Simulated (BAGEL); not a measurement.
**HF/STO-3G (density fitting with qzvpp-jkfit) run of BNH4 (SMILES BN)**

What is the vertical ionisation energy of BNH4 at HF/STO-3G (density fitting with qzvpp-jkfit)? 

Program for the calculation: BAGEL 1.2.2.

13 further runs of the same task are left out: 13 set aside as unsound or not needed.

## Step 1: The structure to begin with

BNH4: 6 atoms, total charge 0, spin state singlet. SMILES: `BN`. Geometry: relaxed at PBE0-D4/def2-TZVP.

Bond lengths: B1–N2 1.385 Å, B1–H3 1.197 Å, B1–H4 1.197 Å, N2–H5 1.006 Å, N2–H6 1.006 Å. Angles: B1–N2–H5 123.2°, B1–N2–H6 123.2°, N2–B1–H3 119.0°, N2–B1–H4 119.0°, H5–N2–H6 113.5°, H3–B1–H4 122.0°.

## Step 2: A single-point energy at HF/STO-3G (density fitting with qzvpp-jkfit)

Contents of input.json:

```json
{ "bagel": [

{
  "title": "molecule",
  "basis": "sto-3g",
  "df_basis": "qzvpp-jkfit",
  "angstrom": "true",
  "geometry": [
    { "atom": "B", "xyz": [   -0.128200,   -0.679600,   -0.025600 ] },
    { "atom": "N", "xyz": [    0.146100,    0.677400,    0.010800 ] },
    { "atom": "H", "xyz": [    0.225800,   -1.368000,    0.887500 ] },
    { "atom": "H", "xyz": [   -0.712000,   -1.128700,   -0.969200 ] },
    { "atom": "H", "xyz": [   -0.121600,    1.313700,   -0.720800 ] },
    { "atom": "H", "xyz": [    0.632000,    1.121400,    0.771300 ] }
  ]
},
{
  "title": "hf",
  "charge": 0
},
{
  "title": "print",
  "file": "orbitals.molden",
  "orbitals": "true"
}

]}
```

Launch:

```console
$ BAGEL_NUM_THREADS=1 BAGEL input.json > input.out
```

What it wrote:

```text
* using 1 threads per process

  ===============================================================
  ===============================================================

  *** Geometry ***

  { "atom" : "B", "xyz" : [     -0.242263,     -1.284258,     -0.048377 ] },
  { "atom" : "N", "xyz" : [      0.276089,      1.280100,      0.020409 ] },
  { "atom" : "H", "xyz" : [      0.426700,     -2.585145,      1.677132 ] },
  { "atom" : "H", "xyz" : [     -1.345485,     -2.132934,     -1.831523 ] },
  { "atom" : "H", "xyz" : [     -0.229791,      2.482533,     -1.362115 ] },
  { "atom" : "H", "xyz" : [      1.194307,      2.119139,      1.457546 ] },

  Number of auxiliary basis functions:      224

  Since a DF basis is specified, we compute 2- and 3-index integrals:
    o Being stored without compression. Storage requirement is 0.000 GB

  Number of basis functions:       14
  Number of electrons      :       16

    * METHOD: MOLECULE                             0.03

  *** RHF ***

  === Nuclear Repulsion ===
    32.3160930479

      * DIIS with orbital gradients will be used.

  === RHF iteration (sto-3g) ===
      0        -80.44216922          0.01597511           0.00
      1        -80.46216933          0.00444618           0.00
      2        -80.46369116          0.00140236           0.00
      3        -80.46383629          0.00013607           0.00
      4        -80.46383868          0.00003012           0.00
      5        -80.46383880          0.00000337           0.00
      6        -80.46383880          0.00000037           0.00
      7        -80.46383880          0.00000007           0.00
      8        -80.46383880          0.00000001           0.00
    * SCF iteration converged.

    * Permanent dipole moment:
           (   -0.134982,    -0.668394,    -0.017925) a.u.

    * METHOD: HF                                   0.04

    * METHOD: PRINT                                0.00

  ===============================================================
```

It took 0.2 s on 1 thread of Arm Neoverse V1, shared host.

## Step 3: The doublet cation, same level

Contents of calc.json:

```json
{ "bagel": [

{
  "title": "molecule",
  "basis": "sto-3g",
  "df_basis": "qzvpp-jkfit",
  "angstrom": "true",
  "geometry": [
    { "atom": "B", "xyz": [   -0.128200,   -0.679600,   -0.025600 ] },
    { "atom": "N", "xyz": [    0.146100,    0.677400,    0.010800 ] },
    { "atom": "H", "xyz": [    0.225800,   -1.368000,    0.887500 ] },
    { "atom": "H", "xyz": [   -0.712000,   -1.128700,   -0.969200 ] },
    { "atom": "H", "xyz": [   -0.121600,    1.313700,   -0.720800 ] },
    { "atom": "H", "xyz": [    0.632000,    1.121400,    0.771300 ] }
  ]
},
{ "title": "uhf", "charge": 1, "nopen": 1 },
{ "title": "print", "file": "orbitals.molden", "orbitals": "true" }

]}
```

Launch:

```console
$ BAGEL_NUM_THREADS=1 BAGEL calc.json > calc.out
```

What it wrote:

```text
* using 1 threads per process

  ===============================================================
  ===============================================================

  *** Geometry ***

  { "atom" : "B", "xyz" : [     -0.242263,     -1.284258,     -0.048377 ] },
  { "atom" : "N", "xyz" : [      0.276089,      1.280100,      0.020409 ] },
  { "atom" : "H", "xyz" : [      0.426700,     -2.585145,      1.677132 ] },
  { "atom" : "H", "xyz" : [     -1.345485,     -2.132934,     -1.831523 ] },
  { "atom" : "H", "xyz" : [     -0.229791,      2.482533,     -1.362115 ] },
  { "atom" : "H", "xyz" : [      1.194307,      2.119139,      1.457546 ] },

  Number of auxiliary basis functions:      224

  Since a DF basis is specified, we compute 2- and 3-index integrals:
    o Being stored without compression. Storage requirement is 0.000 GB

  Number of basis functions:       14
  Number of electrons      :       16

    * METHOD: MOLECULE                             0.03

  *** Open-shell HF ***

  === Nuclear Repulsion ===
    32.3160930479

      * DIIS with orbital gradients will be used.

  === UHF iteration (sto-3g) ===
      0        -80.08838119          0.05945118           0.00
      1        -80.15878465          0.01283043           0.00
      2        -80.16285163          0.00324742           0.00
      3        -80.16343612          0.00112509           0.00
      4        -80.16358505          0.00019797           0.00
      5        -80.16361103          0.00001906           0.00
      6        -80.16361450          0.00000462           0.00
      7        -80.16361512          0.00000271           0.00
      8        -80.16361539          0.00000058           0.00
      9        -80.16361540          0.00000005           0.00
     10        -80.16361540          0.00000002           0.00
     11        -80.16361540          0.00000001           0.00
     12        -80.16361540          0.00000000           0.00
    * SCF iteration converged.

    * S^2 (UHF) is 0.7580

    * Permanent dipole moment:
           (   -0.218535,    -1.081811,    -0.028972) a.u.

    * METHOD: UHF                                  0.06

    * METHOD: PRINT                                0.00

  ===============================================================
```

Run time: 0.22 s. Hardware: 1 thread of Arm Neoverse V1, shared host.

## Step 4: What came out

At HF/STO-3G (density fitting with qzvpp-jkfit):

```
                                          quantity         value
                        singlet BNH4: total energy  -80.46384 Eh
                       singlet BNH4: dipole moment        1.73 D
                         singlet BNH4: HOMO energy     -10.29 eV
                         singlet BNH4: LUMO energy       9.17 eV
                       singlet BNH4: HOMO–LUMO gap      19.46 eV
                      doublet cation: total energy  -80.16362 Eh
                              doublet cation: ⟨S²⟩         0.758
vertical ionisation energy (to the doublet cation)      8.169 eV
```

**Reading.** Removing an electron at fixed nuclei costs 8.17 eV (188 kcal/mol). The negative HOMO energy of the first species, 10.29 eV, lies 2.12 eV above that difference. In a minimal basis such a difference can be off by several eV, whatever the method.
